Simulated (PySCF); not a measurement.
C5H8.
SMILES: `C=C/C=C/C`

A linear-response calculation (PySCF, def2-SVPD basis, gas phase, vertical, core orbitals frozen in the response) gave these numbers; the functional is withheld.

Orbital energies (eV): HOMO-3 -11.64, HOMO-2 -11.10, HOMO-1 -10.51, HOMO -7.69, LUMO 0.43, LUMO+1 1.62, LUMO+2 1.90.

```
state  E (eV)       f  main configurations (H = HOMO, L = LUMO)
   S1    5.79   0.832                                 H→L (98%)
   S2    6.54  0.0016     H→L+1 (68%), H→L+2 (16%), H→L+3 (11%)
   S3    6.66  0.0008                  H→L+2 (81%), H→L+1 (11%)
   S4    6.94   0.015                  H→L+3 (79%), H→L+1 (13%)
   S5    7.21  0.0008                   H→L+4 (90%), H-1→L (8%)
   S6    7.52  0.0011                               H-2→L (96%)
```

Triplets, Tamm–Dancoff:

| state | E (eV) | λ (nm) | main configurations (H = HOMO, L = LUMO) |
| --- | --- | --- | --- |
| T1 | 3.14 | 394.4 | H→L (94%) |
| T2 | 5.02 | 247.1 | H-1→L (48%), H→L+4 (45%) |
| T3 | 6.46 | 192.0 | H→L+1 (68%), H→L+2 (14%), H→L+3 (12%) |
| T4 | 6.59 | 188.3 | H→L+2 (81%), H→L+1 (8%) |

Vertical ionisation energy by ΔSCF with the same functional: 8.48 eV. Mean static polarisability: 69.8 au.

**Question.** Which of these was used?
A. CAM-B3LYP
B. HF
C. B3LYP
D. PBE

**Answer.** A. CAM-B3LYP is range-separated, 19% exact exchange at short range and 65% at long range (ω = 0.33 bohr⁻¹). In this run −ε(HOMO) = 7.69 eV differs from the ΔSCF value by -0.79 eV, and S1 differs from the orbital gap of 8.12 eV by -2.33 eV. The ratio −ε(HOMO)/IP is 0.91. Small neutral molecules mostly give 0.85 to 0.93 with CAM-B3LYP, 0.5 to 0.7 with PBE, 0.67 to 0.83 with B3LYP; with Hartree–Fock the ratio is 1 or more (Koopmans' value less the relaxation energy is the ΔSCF value).

Level of theory: TDDFT CAM-B3LYP/def2-SVPD, vertical, gas phase, core orbitals frozen in the response in PySCF. Geometry: PBE0-D3(BJ)/def2-SVP, one conformer, isolated molecule.

Shape of the structure used: `[CH2:1]=[CH:2]/[CH:3]=[CH:4]/[CH3:5]`: C1–C2–C3–C4 180°.

Time and hardware: the TDDFT CAM-B3LYP/def2-SVPD run behind this (13 atoms in its input) took 48 s of wall time on one thread (processor not recorded).
